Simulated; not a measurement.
The input, for the program:

```yaml
crystal:
  periodic: [false, false, false]
  atoms:
    - {symbol: B, position_ang: [0.000000, -0.164614, 1.379265]}
    - {symbol: Mg, position_ang: [0.000000, 0.039162, -0.687718]}
    - {symbol: H, position_ang: [0.000000, 0.821274, 1.789534]}
basis:
  gaussian: {orbitals: cc-pVDZ}
magnetization: {spin_polarized: false}
hamiltonian: {xc: hf}
output: {orbitals: {seedname: orbitals}}
```

```sh
$ dft run in.yaml --threads 1 --pin off --events-out ev --progress --plain --max-ram 2393MiB
```

Roughly how long does this take on 1 thread of Intel Xeon, shared host, and how much host memory?

0.24 s wall and 0.16 GiB.

```
341 factors; integrals over basis functions are off by at most 6.4e-4 eV
mean field evaluation 1: about -6113.8192 eV, gradient 8.5e0 eV
mean field evaluation 2: about -6113.8285 eV, gradient 8.5e0 eV
mean field evaluation 4: about -6114.3314 eV, gradient 1.1e0 eV
mean field evaluation 8: about -6114.3514 eV, gradient 1.4e-3 eV
mean field evaluation 16: about -6085.0199 eV, gradient 3.5e1 eV
mean field -6114.35142896 eV, -224.6982705579 hartree, gradient 2.1e-5 eV, S^2 0.000000; 0 other end points of the search recorded, 0 dependent functions left out
reference -6114.35142896 eV, -224.6982705579 hartree; 9, 9 occupied and 28, 28 virtual orbitals, 341 factors
Total energy: -6114.35142896 eV, -224.6982705579 hartree
```
